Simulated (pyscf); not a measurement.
Concerted two-bond exchange: `[SiH2]=[PH]` + `[H][H]` → `[PH3]` + `[SiH2]` [singlet]

Gas phase, singlet surface, charge 0. Bonds broken: P1–Si2, H6–H7. Bonds formed: P1–H6, P1–H7. Optimised with ωB97X-D3(BJ)/def2-SVP in PySCF.

Transition state (Å):

```xyz
7

P     -0.7795     0.1480    -0.1764
Si     0.7568    -1.4463    -0.6127
H     -0.2426    -2.3598    -1.2940
H     -2.1145    -0.3454    -0.2084
H      1.1375    -0.5630    -1.7885
H     -0.9756     0.3589     1.4866
H     -1.0237    -0.4805     1.4479
```

One imaginary mode, 650i cm⁻¹; descent along it reached the two sides named, in the forms told below.

```tsv
bond	change	reactant side (Å)	saddle	product side
P1–Si2	breaks	2.053	2.257	2.319
H6–H7	breaks	0.761	0.842	2.159
P1–H6	forms	3.3	1.688	1.413
P1–H7	forms	4.1	1.759	1.413
```

Electronic energies relative to the separated reactants (kcal/mol):

| level | barrier | reaction energy | reverse barrier |
|---|---|---|---|
| ωB97X-D3(BJ)/def2-TZVP | 49.0 | +24.8 | 24.2 |
| PBE/def2-TZVP | 41.6 | +25.9 | 15.8 |
| r²SCAN/def2-TZVP | 45.8 | +28.0 | 17.8 |
| B3LYP-D3(BJ)/def2-TZVP | 47.0 | +22.3 | 24.6 |
| PBE0-D3(BJ)/def2-TZVP | 43.8 | +24.6 | 19.2 |
| M06-2X/def2-TZVP | 47.6 | +21.9 | 25.7 |
| ωB97M-D3(BJ)/def2-TZVP | 46.6 | +18.9 | 27.6 |
| HF/def2-TZVP | 58.8 | +10.8 | 48.1 |

With ωB97M-D3(BJ)/def2-TZVP energies and thermal terms (ideal gas, 1 atm, RRHO with modes under 100 cm⁻¹ raised to 100, one conformer, R ln 2 for chiral ones without a mode under 150 cm⁻¹), in kcal/mol:

| T (K) | ΔH‡ | ΔG‡ | ΔH | ΔG |
|---|---|---|---|---|
| 298 | 47.3 | 54.8 | +19.4 | +17.5 |
| 600 | 46.7 | 62.7 | +18.3 | +16.1 |
| 900 | 46.6 | 70.7 | +17.4 | +15.2 |
| 1200 | 46.8 | 78.7 | +16.9 | +14.5 |

On the product side the descent ends in an adduct with a P–Si contact, 32.0 kcal/mol under the separated species and 56.2 kcal/mol under the saddle at ωB97X-D3(BJ)/def2-TZVP. What is counted as broken (P–Si) persists as a longer contact in the product adduct; parting that adduct is a step of its own. This saddle turned up in a search for another step; its sides and bond changes are read from the two ends of the descent. The same reactants have a lower exit, to H₃Si–PH₂ (barrier +28.1 kcal/mol at ωB97M-D3(BJ)/def2-TZVP, against +46.6 kcal/mol here). This is the saddle that the search found; another between the same sides may lie lower.
